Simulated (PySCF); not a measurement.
CH₃⁺ + 3 Cl₂ → CCl₃⁺ + 3 HCl

Level: PBE0 in the def2-TZVP basis family, all electrons, no relativity, computed in PySCF with density fitting; open shells unrestricted.

```csv
species,state and structure,ZPE (kJ/mol),H(298 K) − H(0) (kJ/mol),S° (J/(mol K))
CH₃⁺,"singlet, D3h, C–H 1.093 Å (×3)",82.1,10.0,186.7
Cl₂,"singlet, D∞h, Cl–Cl 1.982 Å",3.5,9.1,222.5
CCl₃⁺,"singlet, D3h, C–Cl 1.641 Å (×3)",23.2,13.2,282.9
HCl,"singlet, C∞v, H–Cl 1.279 Å",17.9,8.7,186.6
```

Task: Is the gas-phase reaction uphill or downhill in electronic energy at this level, and by how much?

Result: At PBE0/def2-TZVP, ΔE = -522.7 kJ/mol, downhill. 

Task: Add zero-point, thermal and entropy terms for 298.15 K and 1 bar.

Result: ΔZPE = -15.7 and Δ[H(298) − H(0)] = 2.0 kJ/mol give ΔH° = -536.4 kJ/mol. ΔS° = -11.5 J/(mol K), so ΔG° = -536.4 − 298.15 × (-0.0115) = -533 kJ/mol.

The structures come from searches over a few start shapes, so lower isomers are not excluded.

Run times: 4 timed runs behind this (inputs of 2 to 4 atoms) took 4 to 20 s of wall time each, on 1 to 4 threads of various Arm Neoverse and Intel Xeon processors (where recorded). Some hosts were shared with other jobs, which can slow a run.
